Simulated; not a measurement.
The gradient vanishes at this geometry of [propane]+ (point group C2v).

```xyz
11

C      1.0128     0.5684    -0.2854
C      0.1443    -0.7207    -0.0661
C     -1.1424     0.0792     0.3449
H      1.9102    -0.0402    -0.5734
H      0.6977     1.1872    -1.1206
H      1.2188     1.1323     0.6197
H      0.5216    -1.3401     0.7435
H      0.0040    -1.2852    -0.9843
H     -1.7288    -0.8662     0.4899
H     -1.0585     0.6147     1.2860
H     -1.5796     0.6708    -0.4542
```
Charge +1, spin multiplicity 2.

**Question.** Is this stationary point a minimum or a saddle point for PBE0-D3(BJ)/def2-TZVP, unrestricted? Give the evidence from the Hessian.

**Answer.** Minimum. Harmonic wavenumbers (cm⁻¹): 121, 262, 319, 370, 744, 774, 821, 924, 979, 1110, 1114, 1169 (the lowest ones). The finite-difference Hessian keeps the D3 coordination weights fixed. At this point <S²> = 0.75.
